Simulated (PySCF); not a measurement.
# 17O chemical shifts

Method: structure optimised with PBE0-D3(BJ)/def2-SVP, shielding tensors at PBE0/pcSseg-1 (GIAO), in PySCF 2.14 (one computed conformer, rapidly exchanging positions averaged, non-relativistic Hamiltonian, gas phase).

Shieldings were converted by a linear fit to measured shifts: 17O: δ = 263.91 − 0.892σ (rms 13.5 ppm, 141 shifts, 14.3 ppm with the 1 outlier that the fit left out vs liquid water, solution or neat liquid). A few per cent of atoms miss by over 2 rms, more outside the fitted compound classes.

(1) Give the 17O shifts of `C[C@H](O)CC(C)(C)O`.

(2) Order these by 17O shift, lowest first.
A. Nc1ccc(O)cc1
B. C=C=C=CC=O
C. CC(C)C(=O)Cl
D. O=C1C=CC=C1

Results:

(1) 
```tsv
compound	environment	δ (ppm)
[CH3:1][C@H:2]([OH:3])[CH2:4][C:5]([CH3:6])([CH3:7])[OH:8]	O8: alcohol oxygen	45.3
[CH3:1][C@H:2]([OH:3])[CH2:4][C:5]([CH3:6])([CH3:7])[OH:8]	O3: alcohol oxygen	21.3
```

(2) A (64.7 ppm, phenol-type oxygen), C (487.5 ppm, carbonyl oxygen), B (595.8 ppm, aldehyde oxygen), D (656.4 ppm, ketone oxygen).

Time and hardware: 5 timed runs behind this (PBE0/pcSseg-1 NMR shielding; inputs of 10 to 22 atoms) took 8.6 to 38 s of wall time each (median 14 s), on one thread of Arm Neoverse V2 (where recorded). Some hosts were shared with other jobs.
